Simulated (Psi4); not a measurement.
**CCSD/cc-pCVDZ (sweep point 3) run of BNH3Cl (SMILES NBCl)**

Aim: the vertical ionisation energy of BNH3Cl at CCSD/cc-pCVDZ (sweep point 3), from 2 runs. 

The calculation is run with Psi4 1.11.

## (1) The molecule

BNH3Cl has 6 atoms, charge 0, and is taken as a singlet. As SMILES, `NBCl`. Geometry: relaxed at PBE0-D4/def2-TZVP.

Bond lengths: N1–B2 1.383 Å, B2–Cl3 1.768 Å, N1–H4 1.005 Å, N1–H5 1.006 Å, B2–H6 1.191 Å. Angles: N1–B2–Cl3 119.7°, N1–B2–H6 121.5°, Cl3–B2–H6 118.8°, B2–N1–H4 122.2°, B2–N1–H5 123.2°, H4–N1–H5 114.7°.

## (2) The energy at CCSD/cc-pCVDZ (sweep point 3)

Contents of bclh3n.py:

```python
import psi4

psi4.set_memory('1600 MB')
psi4.set_num_threads(1)
psi4.core.set_output_file('psi4.out', False)

m = psi4.geometry("""
N     -0.395600    -0.007800    -0.658000
B      0.369600    -0.158900     0.483700
Cl     0.529900     1.189300     1.616000
H     -0.511800    -0.749300    -1.326600
H     -0.878600     0.844500    -0.888200
H      0.928800    -1.181900     0.727100
units angstrom
symmetry c1
""")

psi4.set_options({
    'basis': 'cc-pCVDZ',
    'puream': True,
    'scf_type': 'pk',
    'num_frozen_docc': 0,
})

e, wfn = psi4.energy("ccsd", return_wfn=True)
print(f'total energy {e:.8f} hartree = {e * 27.211386:.5f} eV')
```

The run is started by

```bash
python bclh3n.py
```

psi4.out:

```text
[...]
  Running in c1 symmetry.
[...]
  Nuclear repulsion =   85.398153537645072
[...]
  Multiplicity = 1
[...]
  Nalpha       = 16
  Nbeta        = 16
[...]
    Number of basis functions: 78
[...]
   @RHF iter   1:  -540.41057304150513   -5.49869e-01   5.13373e-03 DIIS/ADIIS
[...]
   @RHF iter  11:  -540.48255853979049   -3.86535e-12   7.76021e-09 DIIS
[...]
    Orbital Energies [Eh]
    ---------------------
    Doubly Occupied:
       1A   -104.810131     2A    -15.574085     3A    -10.537456
       4A     -8.004478     5A     -8.002454     6A     -8.002258
       7A     -7.652505     8A     -1.183338     9A     -1.084306
      10A     -0.725576    11A     -0.699549    12A     -0.589078
      13A     -0.510425    14A     -0.490578    15A     -0.435829
      16A     -0.425697
[...]
  @RHF Final Energy:  -540.48255853979049
   => Energetics <=
    Nuclear Repulsion Energy =             85.3981535376450722
    One-Electron Energy =                -914.3059346475313305
    Two-Electron Energy =                 288.4252225700957979
    Total Energy =                       -540.4825585397904888
[...]
 Multipole Moments:
 ------------------------------------------------------------------------------------
     Multipole            Electronic (a.u.)      Nuclear  (a.u.)        Total (a.u.)
 ------------------------------------------------------------------------------------
 L = 1.  Multiply by 2.5417464519 to convert [e a0] to [Debye]
 Dipole X            :          1.0577893           -1.5168329           -0.4590437
 Dipole Y            :          2.1770143           -2.5325794           -0.3555651
 Dipole Z            :          3.1228277           -4.0964306           -0.9736029
 Magnitude           :                                                    1.1336006
[...]
      * MP2 total energy                      = -541.165127954304467
[...]
      * CCSD total energy                     = -541.198942783770349
```

The script printed:

```text
total energy -541.19894278 hartree = -14726.77333 eV
```

Run time: 15 s. Hardware: 1 thread of Intel Xeon 6975P-C (Granite Rapids), shared host; peak memory 0.42 GiB.

## (3) The doublet cation

Contents of bclh3n.py:

```python
import psi4

psi4.set_memory(1600000000)
psi4.set_num_threads(1)
psi4.core.set_output_file('run.log', False)

molecule = psi4.geometry("""
1 2
N     -0.395600    -0.007800    -0.658000
B      0.369600    -0.158900     0.483700
Cl     0.529900     1.189300     1.616000
H     -0.511800    -0.749300    -1.326600
H     -0.878600     0.844500    -0.888200
H      0.928800    -1.181900     0.727100
symmetry c1
""")

psi4.set_options({
    'basis': 'cc-pCVDZ',
    'reference': 'uhf',
    'puream': True,
    'scf_type': 'pk',
    'num_frozen_docc': 0,
    'maxiter': 150,
})

result = psi4.energy('ccsd')
print(f'total energy {result:.8f} hartree = {result * 27.211386:.5f} eV')
```

The run is started by

```bash
python bclh3n.py
```

run.log:

```text
[...]
  Running in c1 symmetry.
[...]
  Nuclear repulsion =   85.398153537645072
[...]
  Multiplicity = 2
[...]
  Nalpha       = 16
  Nbeta        = 15
[...]
    Number of basis functions: 78
[...]
   @UHF iter   1:  -539.99149354986332   -1.30789e-01   5.14826e-03 ADIIS/DIIS
[...]
   @UHF iter  23:  -540.09915928035230   -6.07088e-11   9.28799e-09 DIIS
[...]
   @S^2 Observed:                7.588081870E-01
[...]
    Orbital Energies [Eh]
    ---------------------
    Alpha Occupied:
       1A   -105.220919     2A    -15.794132     3A    -10.944156
       4A     -8.429928     5A     -8.405866     6A     -8.403800
       7A     -7.898058     8A     -1.493834     9A     -1.389814
      10A     -0.980633    11A     -0.930293    12A     -0.899074
      13A     -0.844958    14A     -0.825342    15A     -0.758217
      16A     -0.660149
    Alpha Virtual:
      17A     -0.072132    18A      0.002696    19A      0.007028
      20A      0.054175    21A      0.089109    22A      0.126672
      23A      0.176599    24A      0.243525    25A      0.251649
[...]
  @UHF Final Energy:  -540.09915928035230
   => Energetics <=
    Nuclear Repulsion Energy =             85.3981535376450722
    One-Electron Energy =                -904.4016990849078184
    Two-Electron Energy =                 278.9043862669104783
    Total Energy =                       -540.0991592803522963
  UHF NO Occupations:
  HONO-2 :   14  A 1.9991441
  HONO-1 :   15  A 1.9968028
[...]
 Multipole Moments:
 ------------------------------------------------------------------------------------
     Multipole            Electronic (a.u.)      Nuclear  (a.u.)        Total (a.u.)
 ------------------------------------------------------------------------------------
 L = 1.  Multiply by 2.5417464519 to convert [e a0] to [Debye]
 Dipole X            :          1.3585841           -1.5168329           -0.1582488
 Dipole Y            :          2.5115109           -2.5325794           -0.0210685
 Dipole Z            :          3.8265639           -4.0964306           -0.2698667
 Magnitude           :                                                    0.3135516
[...]
      * MP2 total energy                      = -540.753665191488608
[...]
      * CCSD total energy                     = -540.794619431092428
```

On the terminal:

```text
total energy -540.79461943 hartree = -14715.77114 eV
```

Run time: 64 s. Hardware: 1 thread of Intel Xeon 6975P-C (Granite Rapids), shared host; peak memory 0.57 GiB.

## (4) What came out

Level: CCSD/cc-pCVDZ (sweep point 3).

```
                                                                  quantity          value
                                              singlet BNH3Cl: total energy  -541.19894 Eh
                       singlet BNH3Cl: HOMO energy (Hartree–Fock orbitals)      -11.58 eV
                       singlet BNH3Cl: LUMO energy (Hartree–Fock orbitals)        4.25 eV
                     singlet BNH3Cl: HOMO–LUMO gap (Hartree–Fock orbitals)       15.83 eV
                                        singlet BNH3Cl: correlation energy     -716.4 mEh
                                             singlet BNH3Cl: T1 diagnostic          0.009
                                              doublet cation: total energy  -540.79462 Eh
doublet cation: HOMO energy (Hartree–Fock orbitals) (highest over α and β)      -17.87 eV
 doublet cation: LUMO energy (Hartree–Fock orbitals) (lowest over α and β)       -9.06 eV
                                        doublet cation: correlation energy     -695.5 mEh
                         doublet cation: ⟨S²⟩ of the reference determinant          0.759
                                             doublet cation: T1 diagnostic          0.029
                        vertical ionisation energy (to the doublet cation)      11.002 eV
```

The vertical ionisation energy comes to 11.00 eV (254 kcal/mol).
